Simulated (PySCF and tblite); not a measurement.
pyrrolidine, C₄H₉N, numbered as in [CH2:1]1[CH2:2][CH2:3][NH:4][CH2:5]1. Conformers came from 90 starts (ETKDG and KDG, MMFF94s, GFN2-xTB); geometries are PBE0-D3(BJ)/def2-SVP. Weights use PBE0-D3(BJ)/def2-TZVP (IEF-PCM, chloroform) energies plus GFN2-xTB zero-point and thermal terms (modes under about 100 cm⁻¹ blended into free rotors). Symmetry numbers and mirror images are counted. Conformers within 3 kcal/mol (GFN2-xTB free energy) were kept, 8 at most. GIAO shieldings: PBE0/pcSseg-1 (IEF-PCM, chloroform). Shifts are against TMS (¹H), TMS (¹³C), NH3 (¹⁵N) at the same level. (PySCF 2.14, tblite 0.8.)

The 5-ring runs over atoms 1–2–3–4–5.

| conformer | shape | point group | mirror pair | ΔE(DFT) | Δ(G−E) at 260 K | δ C1/C2 (ppm) |
| --- | --- | --- | --- | --- | --- | --- |
| 1 | 5-ring envelope (ring torsions 23, -37, 37, -22, 0°) | Cs | no | 0.00 | 0.00 | 27.3 |
| 2 | 5-ring envelope (ring torsions -26, 44, -44, 26, 0°) | Cs | no | 0.38 | -0.64 | 25.2 |

Energies in kcal/mol; the thermal term leaves out symmetry numbers and mirror images.

**Question.** Work out the weights at 260 K and the ¹³C shift of C1/C2 under fast exchange.

**Answer.** RT = 0.517 kcal/mol. Each conformer gets RT ln(σ/g), with σ the rotational symmetry number and g = 2 for a mirror pair: 1: σ = 1, g = 1, G = 0.00 + 0.00 + 0.00 = 0.00, 0.27 above the lowest, exp(−ΔG/RT) = 0.598; 2: σ = 1, g = 1, G = 0.38 − 0.64 + 0.00 = -0.27, 0.00 above the lowest, exp(−ΔG/RT) = 1.000. The sum is 1.598, so the weights are 37.4, 62.6 %. The averaged shift is 26.0 ppm. At 298.15 K it is 26.0 ppm. At 298.15 K the leading conformer alone gives 25.2 ppm and bare DFT energies give 26.6 ppm.


¹⁵N shifts are against a computed isolated NH3 molecule, about 20 ppm from the liquid.

Cost: the calculation behind this (14 atoms in its input) needed 81 s on one thread of Arm Neoverse V2. The host was shared with other jobs.
